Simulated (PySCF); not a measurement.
Molecule: `C(C)(F)(F)Cl`, C$_{2}$H$_{3}$ClF$_{2}$.

Geometry (Å), atoms numbered from 1 in this order:
```xyz
8

C    -0.7899   -0.1344    0.0152
C     0.6821    0.1587    0.0216
F     1.1820    0.0629    1.2596
F     0.9264    1.4028   -0.4071
Cl    1.5827   -0.9733   -1.0281
H    -0.9688   -1.1498    0.3900
H    -1.1855   -0.0460   -1.0041
H    -1.2908    0.5933    0.6692
```

Spin–spin couplings on one PBE0-D3(BJ)/def2-SVP geometry, PySCF 2.14, gas phase, non-relativistic, equivalent pairs averaged; isotopes $^{13}$C, $^{19}$F, $^{1}$H; basis pcJ-1.

Problem. How do the couplings (Hz) change with the functional? Times are CPU seconds on shared hosts with different chips, so compare them loosely.

Solution. 
| functional | functions | $^{1}J$(C2,F3) | $^{1}J$(C1,H6) | $^{1}J$(C1,C2) | $^{2}J$(F3,F4) | $^{2}J$(C1,F3) | $^{2}J$(H6,H7) | $^{2}J$(C2,H6) | core-s |
| --- | --- | --- | --- | --- | --- | --- | --- | --- | --- |
| HF | 169 | -222.9 | 165.7 | 88.7 | 294.5 | 32.6 | -29.2 | -16.0 | 12 |
| LDA | 169 | -381.9 | 105.6 | 41.5 | 10.6 | 23.4 | -8.7 | -3.1 | 8.3 |
| PBE | 169 | -392.9 | 126.7 | 52.9 | 33.2 | 26.8 | -12.6 | -4.6 | 15 |
| KT2 | 169 | -397.0 | 133.3 | 42.4 | -4.9 | 20.1 | -17.3 | -5.6 | 16 |
| B3LYP | 169 | -363.3 | 138.7 | 59.5 | 92.8 | 28.4 | -14.1 | -5.1 | 19 |
| PBE0 | 169 | -354.7 | 130.6 | 57.4 | 104.7 | 27.6 | -14.8 | -6.0 | 20 |
| B97-2 | 169 | -350.1 | 124.8 | 56.8 | 81.3 | 26.6 | -12.7 | -5.4 | 20 |
| BHandHLYP | 169 | -313.5 | 148.7 | 68.1 | 173.5 | 30.3 | -17.5 | -7.1 | 21 |
| CAM-B3LYP | 169 | -346.1 | 136.0 | 59.2 | 110.8 | 28.7 | -14.5 | -5.3 | 26 |

Hardware for the timed runs behind this: one thread of Arm Neoverse V1 (where recorded). Some machines were shared with other jobs.
